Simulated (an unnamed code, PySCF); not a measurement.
System: methoxy(dimethyl)borane, C$_{3}$H$_{9}$BO (charge 0, singlet). SMILES: CB(C)OC
Geometry from a B3LYP-D3(BJ)/def2-TZVP (unnamed code) optimisation:
```xyz
14

C      1.7105    -0.9616    -0.0297
O      0.9222     0.1514     0.3700
B     -0.3942     0.2818     0.0415
C     -1.1348    -0.8163    -0.8191
C     -1.1212     1.5735     0.5636
H      1.3128    -1.8943     0.3768
H      1.7565    -1.0442    -1.1180
H      2.7167    -0.8077     0.3567
H     -2.1815    -0.5736    -1.0038
H     -1.1018    -1.7949    -0.3275
H     -0.6486    -0.9554    -1.7909
H     -1.9841     1.3027     1.1819
H     -1.5321     2.1455    -0.2755
H     -0.4715     2.2292     1.1442
```
Charge 0, spin multiplicity 1.

HF/STO-3G beside other levels, property by property. Set-up: no spin-orbit coupling; open shells spin-unrestricted; non-relativistic; valence correlation only; dispersion terms only where a functional's name holds one; six Cartesian d functions in 6-31G* and its kin unless marked 5d; atomisation electronic, to ground-state atoms. CBS marks a two-point X^-3 extrapolation of the correlation energy; Hartree-Fock from the larger set. First-principles rows: single points at B3LYP-D3(BJ) geometries (unnamed code), with unscaled harmonic terms from B3LYP/6-31G* (unnamed code) at its own minima, enthalpies of formation by atomisation with measured atoms.

Coupled cluster (unnamed code) is a level with limits of its own, used here on species with T1 under 0.025 (0.045 for open shells) and stable references: CCSD(T)/CBS(cc-pVTZ,cc-pVQZ).

| property | HF/STO-3G (unnamed code) | HF/3-21G (unnamed code) | M06-2X/6-31G* (5d) (PySCF) | MP2/6-31G* (unnamed code) | to compare with |
|---|---|---|---|---|---|
| C-O bond dissociation enthalpy at 298 K, to CB(C)[O] + [CH3] (CH3) (kcal/mol) | 56.4 | 46.4 | 83.5 | 85.2 | 80.2 coupled cluster |
| enthalpy of formation at 298 K (kcal/mol) | -19.1 | 260.0 | -96.3 | 4.0 | -87.2 coupled cluster |
| proton affinity at O (heteroatom site), enthalpy at 298 K, to C[OH+]B(C)C (kcal/mol) | 241.6 | 203.6 | 188.5 | 188.1 | 190.5 coupled cluster |
| C-H bond dissociation enthalpy at 298 K, to [CH2]B(C)OC + H atom (kcal/mol) | 99.4 | 70.9 | 96.5 | 88.9 | 97.5 coupled cluster |
| atomisation energy (kcal/mol) | 1259.0 | 979.9 | 1336.1 | 1235.9 | 1327.1 coupled cluster |
| B-C bond dissociation enthalpy at 298 K, to C[B]OC + [CH3] (CH3) (kcal/mol) | 106.3 | 80.2 | 105.7 | 102.8 | 102.4 coupled cluster |

As the rows show:
- C-O bond dissociation enthalpy at 298 K, to CB(C)[O] + [CH3] (CH3): HF/STO-3G lies 23.8 kcal/mol below coupled cluster.
- enthalpy of formation at 298 K: HF/STO-3G lies 68.1 kcal/mol above coupled cluster.
- proton affinity at O (heteroatom site), enthalpy at 298 K, to C[OH+]B(C)C: HF/STO-3G lies 51.1 kcal/mol above coupled cluster.
- C-H bond dissociation enthalpy at 298 K, to [CH2]B(C)OC + H atom: HF/STO-3G lies 1.9 kcal/mol above coupled cluster.
- atomisation energy: HF/STO-3G lies 68.1 kcal/mol below coupled cluster.
- B-C bond dissociation enthalpy at 298 K, to C[B]OC + [CH3] (CH3): HF/STO-3G lies 3.9 kcal/mol above coupled cluster.

The properties are those with a value to compare with, at most eight drawn at random. No case is left out for the size of its miss. Left out are saddle points of the reference geometry, anions that the best level run finds unbound, excited spin states, species near biochemistry, 298 K rows of species without real B3LYP wavenumbers, cases with under five habitual levels, runs that failed or that the program found above a lower state of the same kind, table entries that another table contradicts, and a share of species set aside by lot.
